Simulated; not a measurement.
Reaction (hydrogenolysis of a C–N bond): `NC1(N)CC1` + H₂ → `NC1CC1` + NH₃

Isolated molecules relaxed with PBE0-D4/def2-TZVP; ΔE leaves out vibrations. CBS: MP2 limit from def2 TZ/QZ plus the TZ coupled-cluster correction, frozen cores. This one scheme is used for every species. DFT in def2-TZVPP. Each species was taken in one conformer, which may not be the lowest.

`NC1(N)CC1`:

Z-matrix (Å, degrees):
```
C
N 1 1.429
C 1 1.501 2 115.0
N 1 1.442 2 115.3 3 149.1
C 1 1.490 2 116.2 3 -68.1
H 2 1.014 1 110.5 3 -79.0
H 2 1.014 1 109.2 3 163.2
H 3 1.083 1 117.5 2 145.5
H 3 1.083 1 118.1 2 -0.2
H 4 1.012 1 111.5 2 161.5
H 4 1.014 1 110.9 2 -78.6
H 5 1.084 1 118.3 2 -147.1
H 5 1.082 1 116.9 2 -2.5
```

H₂:

Cartesian coordinates in Å:
```
H -0.231 0.293 -0.010
H 0.231 -0.293 0.010
```

`NC1CC1`:

Z-matrix (Å, degrees):
```
C
C 1 1.495
C 1 1.495 2 60.2
N 1 1.432 2 116.9 3 107.1
H 1 1.090 2 115.8 3 -106.2
H 2 1.083 1 118.4 3 108.3
H 2 1.082 1 116.3 3 -107.5
H 3 1.083 1 118.4 2 -108.4
H 3 1.083 1 116.3 2 107.5
H 4 1.012 1 111.1 2 -154.3
H 4 1.012 1 111.1 2 85.9
```

NH₃:

Cartesian coordinates in Å:
```
N 0.124 0.234 0.095
H -0.865 0.374 -0.068
H 0.528 -0.078 -0.780
H 0.213 -0.530 0.753
```

```csv
species,LC-ωPBE energy (Eh)
`NC1(N)CC1`,-228.55813
H₂,-1.17817
`NC1CC1`,-173.21231
NH₃,-56.55397
```

(1) Work out ΔE.

Largest T1 diagnostic among the species: 0.009.

Results:

(1) ΔE = (-173.21231) + (-56.55397) − (-228.55813) − (-1.17817) = -0.02998 Eh = -78.7 kJ/mol. CCSD(T)/CBS gives -75.3 kJ/mol.

From r2SCAN to r2SCAN0 (25 % exact exchange), in def2-TZVPP and without D4, ΔE moves by −3.6 kJ/mol. At CCSD(T), def2-SVP lies +14.6 kJ/mol from the extrapolated value and def2-TZVPP +0.8 kJ/mol.

Wall times of runs on species here (2 to 13 atoms): PBE0-D4/def2-TZVPP single point (4 runs), 0.05 to 2.7 s each; LC-wPBE/def2-TZVPP single point (3 runs), 0.75 to 2.5 s each; PBE0-D4/def2-TZVP relaxation (4 runs), 0.15 to 22 s each; PBE0-D4/def2-TZVP vibrational analysis (4 runs), 0.15 s to 2.6 min each. They ran on 2 to 4 threads of AMD EPYC 7R13 or Arm Neoverse V2 (where recorded). Some hosts were shared, so the times are rough. The program was a development build.
